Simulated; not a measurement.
**doublet AlH3Cl at 6 levels**

Wanted: a comparison of 6 runs (U-revPBE/STO-3G, UBHLYP/STO-3G, UPBE0/STO-3G, UMP2/STO-3G, UCCSDT/STO-3G, UCCSDTQ/STO-3G) of doublet AlH3Cl. 

Program for the calculation: unnamed code.

5 further runs of the same task are left out: 3 that didn't finish, 2 set aside as unsound or not needed.

**1. The system as given**

AlH3Cl has 5 atoms, charge 0, and is taken as a doublet. As SMILES of the parent species, `[AlH3-][Cl]`. Geometry: a GFN2-xTB relaxation, a rough one for these elements and not checked as a minimum. That shape belongs to the parent species and isn't relaxed for this state.

Bond lengths: Al1–Cl2 2.098 Å, Al1–H3 1.609 Å, Al1–H4 1.608 Å, Al1–H5 1.608 Å. Angles: Cl2–Al1–H3 107.0°, Cl2–Al1–H4 107.0°, Cl2–Al1–H5 107.1°, H3–Al1–H4 111.8°, H3–Al1–H5 111.7°, H4–Al1–H5 111.8°.

**2. A single-point energy at U-revPBE/STO-3G (run 1)**

The input, molecule.yaml:

```yaml
crystal:
  periodic: [false, false, false]
  atoms:
    - {symbol: Al, position_ang: [0.109160, -0.000440, -0.082500]}
    - {symbol: Cl, position_ang: [-1.562720, -0.002110, 1.184250]}
    - {symbol: H, position_ang: [0.226090, 1.478490, -0.704190]}
    - {symbol: H, position_ang: [-0.160190, -1.106410, -1.218300]}
    - {symbol: H, position_ang: [1.387660, -0.369540, 0.820730]}
basis:
  gaussian:
    orbitals: STO-3G
magnetization:
  spin_polarized: true
  initial_magnetization: 1
hamiltonian:
  xc: {name: revPBE}
accuracy: high
```

The run is started by

```sh
$ dft run molecule.yaml --threads 1 --pin off --max-ram 2610MiB --events-out events.jsonl --progress --plain --runs-dir runs
```

The log of the run:

```text
Warning: RAYON_NUM_THREADS=1 ignored (pool sized by the plan → 1); use --threads N
Functional definition: revPBE
  name "revPBE"
  parameter kappa = 1.245
  parameter beta = 0.06672455060314922
  exchange = pbe_x(kappa = kappa, mu = beta*pi^2/3)
  correlation = pbe_c(beta = beta)
362 factors; integrals over basis functions are off by at most 7.1e-9 eV
mean field evaluation 1: about -18944.6552 eV, gradient 1.7e1 eV
mean field evaluation 2: about -18940.9047 eV, gradient 2.5e1 eV
mean field evaluation 4: about -18946.9738 eV, gradient 5.6e0 eV
mean field evaluation 8: about -18947.1154 eV, gradient 4.2e0 eV
mean field evaluation 16: about -18947.3483 eV, gradient 8.6e-3 eV
mean field evaluation 32: about -18947.3502 eV, gradient 9.8e-2 eV
mean field evaluation 64: about -18947.2971 eV, gradient 4.3e-1 eV
mean field -18947.35060930 eV, -696.3022919162 hartree, gradient 9.4e-8 eV, S^2 0.752675; 8 other end points of the search recorded, 0 dependent functions left out
reference -18947.35061152 eV, -696.3022919979 hartree; 17, 16 occupied and 4, 5 virtual orbitals, 362 factors
Total energy: -18947.35061152 eV, -696.3022919979 hartree
```

Run time: 9.9 s. Hardware: 1 thread of Intel Xeon Platinum 8259CL at 2.50GHz (Skylake/Cascade Lake), shared host; peak memory 0.14 GiB.

**3. The energy at UBHLYP/STO-3G (run 2)**

The input, run.yaml:

```yaml
crystal:
  periodic: [false, false, false]
  atoms:
    - {symbol: Al, position_ang: [0.109160, -0.000440, -0.082500]}
    - {symbol: Cl, position_ang: [-1.562720, -0.002110, 1.184250]}
    - {symbol: H, position_ang: [0.226090, 1.478490, -0.704190]}
    - {symbol: H, position_ang: [-0.160190, -1.106410, -1.218300]}
    - {symbol: H, position_ang: [1.387660, -0.369540, 0.820730]}
basis:
  gaussian:
    orbitals: STO-3G
magnetization:
  spin_polarized: true
  initial_magnetization: 1
hamiltonian:
  xc: {name: BHLYP}
accuracy: high
```

The run is started by

```sh
$ dft run run.yaml --threads 1 --pin off --max-ram 2610MiB --events-out events.jsonl --progress --plain --runs-dir runs
```

The log of the run:

```text
Warning: RAYON_NUM_THREADS=1 ignored (pool sized by the plan → 1); use --threads N
Functional definition: BHLYP
  name "BHLYP"
  parameter a = 0.5
  exchange = (1 - a)*b88_x + a*exact_x
  correlation = lyp_c
362 factors; integrals over basis functions are off by at most 7.1e-9 eV
mean field evaluation 1: about -18949.2134 eV, gradient 1.3e1 eV
mean field evaluation 2: about -18950.1479 eV, gradient 9.9e0 eV
mean field evaluation 4: about -18951.0635 eV, gradient 3.6e-1 eV
mean field evaluation 8: about -18951.0458 eV, gradient 1.3e-2 eV
mean field evaluation 16: about -18951.0462 eV, gradient 2.6e-2 eV
mean field evaluation 32: about -18951.0454 eV, gradient 1.6e-3 eV
mean field -18951.04616818 eV, -696.4381012000 hartree, gradient 6.5e-8 eV, S^2 0.770925; 2 other end points of the search recorded, 0 dependent functions left out
reference -18951.04618684 eV, -696.4381018860 hartree; 17, 16 occupied and 4, 5 virtual orbitals, 362 factors
Total energy: -18951.04618684 eV, -696.4381018860 hartree
```

It took 12 s on 1 thread of Intel Xeon Platinum 8259CL at 2.50GHz (Skylake/Cascade Lake), shared host; peak memory 0.15 GiB.

Runs 3 to 5 aren't shown in full; the table further down has their settings and results.

**4. A single-point energy at UCCSDTQ/STO-3G (run 6)**

molecule.yaml, as its differences from that of step 2:

```diff
@@ -1 +1,4 @@
+basis:
+  gaussian:
+    orbitals: STO-3G
 crystal:
@@ -8,5 +11,7 @@
     - {symbol: H, position_ang: [1.387660, -0.369540, 0.820730]}
-basis:
-  gaussian:
-    orbitals: STO-3G
+scf:
+  omitted_lower_state_checks: [cluster_reference, increment]
+correlation:
+  method: ccsdtq
+  frozen_orbitals: {Al: 5, Cl: 5, H: 0}
 magnetization:
@@ -14,4 +19,2 @@
   initial_magnetization: 1
-hamiltonian:
-  xc: {name: revPBE}
 accuracy: high
```

The run is started by

```sh
$ dft run molecule.yaml --threads 1 --pin off --max-ram 2610MiB --events-out events.jsonl --progress --plain --runs-dir runs
```

The log of the run:

```text
Warning: RAYON_NUM_THREADS=1 ignored (pool sized by the plan → 1); use --threads N
[... 16 lines left out ...]
10 core orbitals not correlated: weight in the atoms' cores, before any rotation towards them, 0.999 or more for the frozen orbitals, at most 0.000 for the correlated occupied ones
[... 54 lines left out ...]
Total energy: -18920.53985806 eV, -695.3170149813 hartree
Checks for a lower state left out: cluster_reference, increment
```

Run time: 77 s. Hardware: 1 thread of Intel Xeon Platinum 8259CL at 2.50GHz (Skylake/Cascade Lake), shared host; peak memory 0.27 GiB.

**5. The series**

```tsv
run	level	frozen core orbitals	energy (Eh)	⟨S²⟩	wall time
1	U-revPBE/STO-3G	–	-696.302292	0.753	9.9 s
2	UBHLYP/STO-3G	–	-696.438102	0.771	12 s
3	UPBE0/STO-3G	–	-696.178531	0.757	10 s
4	UMP2/STO-3G	10	-695.290811	0.774	2 s
5	UCCSDT/STO-3G	10	-695.317019	0.774	3 s
6	UCCSDTQ/STO-3G	10	-695.317015	0.774	77 s
```

**6. Results**

```
                                           quantity          value
                                run 6: total energy  -695.31701 Eh
run 6: correlation energy (10 core orbitals frozen)      -65.3 mEh
           run 6: ⟨S²⟩ of the reference determinant          0.774
                               run 6: T1 diagnostic          0.049
```

**Reading.** Totals of different functionals can't be ranked against each other. In runs 1, 2, 3, 4, 5, 6 the basis is minimal, so the values are rough. All runs together took 1.9 min, the longest 77 s.
